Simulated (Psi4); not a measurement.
# C3H2O (propiolaldehyde): CCSD/6-311+G(d,p)

Aim: the vertical singlet–triplet gap of C3H2O (propiolaldehyde) at CCSD/6-311+G**, from 2 runs. 

The calculation is run with Psi4 1.11.

1 further run of the same task is left out (it didn't finish).

**1. The system as given**

The species is C3H2O (6 atoms), meant as a singlet with charge 0. SMILES: `C#CC=O`. Geometry: relaxed at PBE0-D4/def2-TZVP.

Bond lengths: C1–C2 1.202 Å, C2–C3 1.444 Å, C3–O4 1.202 Å, C1–H5 1.066 Å, C3–H6 1.106 Å. Angles: C1–C2–C3 177.4°, C2–C3–O4 123.9°, C2–C1–H5 178.9°, C2–C3–H6 114.4°, O4–C3–H6 121.7°.

**2. A single-point energy at CCSD/6-311+G(d,p)**

File c3h2o.xyz:

```xyz
6
C3H2O
C     -0.362100     1.068300    -1.031800
C     -0.096200     0.205600    -0.238600
C      0.272800    -0.794900     0.734400
O     -0.319100    -1.829900     0.889400
H     -0.613300     1.822400    -1.741500
H      1.160000    -0.535700     1.342000
```

File c3h2o_ase.py:

```python
import numpy as np
from ase.calculators.psi4 import Psi4
from ase.io import read

mol = read('c3h2o.xyz')
calc = Psi4(atoms=mol, method='ccsd', basis='6-311+G**', memory='1600MB', num_threads=1, charge=0, multiplicity=1, label='calc')
calc.psi4.set_options({'puream': True, 'e_convergence': 1e-09, 'd_convergence': 1e-08, 'scf_type': 'pk', 'num_frozen_docc': 4})
mol.calc = calc

print(f'energy: {mol.get_potential_energy():.6f} eV')
```

Command:

```
$ python c3h2o_ase.py
```

calc.dat, shortened:

```text
[...]
  Running in c1 symmetry.
[...]
  Nuclear repulsion =   89.271270824397206
[...]
  Multiplicity = 1
[...]
  Nalpha       = 14
  Nbeta        = 14
[...]
    Number of basis functions: 100
[...]
   @RHF iter   1:  -189.49864786592985   -1.10445e+00   4.53343e-03 DIIS/ADIIS
[...]
   @RHF iter  13:  -189.59236078511972   -6.12204e-11   8.60425e-09 DIIS
[...]
    Orbital Energies [Eh]
    ---------------------
    Doubly Occupied:
       1A    -20.584375     2A    -11.372344     3A    -11.276174
       4A    -11.264410     5A     -1.424448     6A     -1.077566
       7A     -0.921946     8A     -0.762002     9A     -0.719846
      10A     -0.672017    11A     -0.568370    12A     -0.466560
      13A     -0.435034    14A     -0.429087
[...]
  @RHF Final Energy:  -189.59236078511972
   => Energetics <=
    Nuclear Repulsion Energy =             89.2712708243972060
    One-Electron Energy =                -433.7789040289372338
    Two-Electron Energy =                 154.9152724194202904
    Total Energy =                       -189.5923607851197232
[...]
 Multipole Moments:
 ------------------------------------------------------------------------------------
     Multipole            Electronic (a.u.)      Nuclear  (a.u.)        Total (a.u.)
 ------------------------------------------------------------------------------------
 L = 1.  Multiply by 2.5417464519 to convert [e a0] to [Debye]
 Dipole X            :         -0.2572412            0.7469126            0.4896714
 Dipole Y            :         -0.7905773            1.9709284            1.1803511
 Dipole Z            :          0.2886826           -0.6274852           -0.3388025
 Magnitude           :                                                    1.3220416
[...]
      * MP2 total energy                      = -190.185044338291135
[...]
      * CCSD total energy                     = -190.199403910785776
```

The script printed:

```text
energy: -5175.589401 eV
```

Run time: 58 s. Hardware: 1 thread of Intel Xeon Platinum 8259CL at 2.50GHz (Skylake/Cascade Lake), shared host; peak memory 1 GiB.

**3. The triplet**

File calc.dat:

```
memory 1600 MB

molecule {
  0 3
  C     -0.362100     1.068300    -1.031800
  C     -0.096200     0.205600    -0.238600
  C      0.272800    -0.794900     0.734400
  O     -0.319100    -1.829900     0.889400
  H     -0.613300     1.822400    -1.741500
  H      1.160000    -0.535700     1.342000
  symmetry c1
}

set {
  basis           6-311+G**
  reference       uhf
  puream          true
  e_convergence   1e-09
  d_convergence   1e-08
  scf_type        pk
  num_frozen_docc 4
  maxiter         100
}

e, wfn = energy("ccsd", return_wfn=True)
```

Command:

```
$ psi4 -n 1 calc.dat calc.out
```

calc.out, shortened:

```text
[...]
  Running in c1 symmetry.
[...]
  Nuclear repulsion =   89.271270824397206
[...]
  Multiplicity = 3
[...]
  Nalpha       = 15
  Nbeta        = 13
[...]
    Number of basis functions: 100
[...]
   @UHF iter   1:  -189.34758431310695   -9.53389e-01   4.17046e-03 ADIIS/DIIS
[...]
   @UHF iter  22:  -189.50684357341902   -3.38218e-12   5.22270e-09 DIIS
[...]
   @S^2 Observed:                2.135022284E+00
[...]
    Orbital Energies [Eh]
    ---------------------
    Alpha Occupied:
       1A    -20.689374     2A    -11.318120     3A    -11.248276
       4A    -11.244490     5A     -1.550988     6A     -1.062628
       7A     -0.951282     8A     -0.815085     9A     -0.755369
      10A     -0.724481    11A     -0.713594    12A     -0.575158
      13A     -0.464514    14A     -0.418138    15A     -0.307693
    Alpha Virtual:
      16A      0.066812    17A      0.071700    18A      0.097155
      19A      0.106180    20A      0.117238    21A      0.122289
      22A      0.141331    23A      0.163212    24A      0.173027
      25A      0.180652    26A      0.234349    27A      0.246386
[...]
  @UHF Final Energy:  -189.50684357341902
   => Energetics <=
    Nuclear Repulsion Energy =             89.2712708243972060
    One-Electron Energy =                -433.4876591880201886
    Two-Electron Energy =                 154.7095447902039496
    Total Energy =                       -189.5068435734190189
  UHF NO Occupations:
  HONO-2 :   13  A 1.9567383
  HONO-1 :   14  A 1.0000000
[...]
 Multipole Moments:
 ------------------------------------------------------------------------------------
     Multipole            Electronic (a.u.)      Nuclear  (a.u.)        Total (a.u.)
 ------------------------------------------------------------------------------------
 L = 1.  Multiply by 2.5417464519 to convert [e a0] to [Debye]
 Dipole X            :         -0.4515371            0.7469126            0.2953755
 Dipole Y            :         -1.6937219            1.9709284            0.2772065
 Dipole Z            :          0.7057631           -0.6274852            0.0782779
 Magnitude           :                                                    0.4125743
[...]
      * MP2 total energy                      = -190.031217373067818
[...]
      * CCSD total energy                     = -190.072150075839886
[...]
```

Run time: 2.7 min. Hardware: 1 thread of Intel Xeon Platinum 8259CL at 2.50GHz (Skylake/Cascade Lake), shared host; peak memory 1.1 GiB.

**4. Results**

Level: CCSD/6-311+G**, 4 core orbitals frozen.

| quantity | value |
| --- | --- |
| singlet: total energy | -190.19940 Eh |
| singlet: HOMO energy (Hartree–Fock orbitals) | -11.68 eV |
| singlet: LUMO energy (Hartree–Fock orbitals) | 1.60 eV |
| singlet: HOMO–LUMO gap (Hartree–Fock orbitals) | 13.27 eV |
| singlet: correlation energy (4 core orbitals frozen) | -607.0 mEh |
| singlet: T1 diagnostic | 0.017 |
| triplet: total energy | -190.07215 Eh |
| triplet: HOMO energy (Hartree–Fock orbitals) (highest over α and β) | -8.37 eV |
| triplet: LUMO energy (Hartree–Fock orbitals) (lowest over α and β) | 0.88 eV |
| triplet: correlation energy (4 core orbitals frozen) | -565.3 mEh |
| triplet: ⟨S²⟩ of the reference determinant | 2.135 |
| triplet: T1 diagnostic | 0.046 |
| vertical energy of the triplet above the singlet | 3.463 eV |

**Reading.** At this shape the triplet lies 3.46 eV (334 kJ/mol) above the singlet. ⟨S²⟩ (triplet) is 2.14 where a pure triplet has 2.00: the reference is spin-contaminated. The T1 diagnostic (triplet) of 0.046 is above the customary mark for such species, so a single reference may not serve.
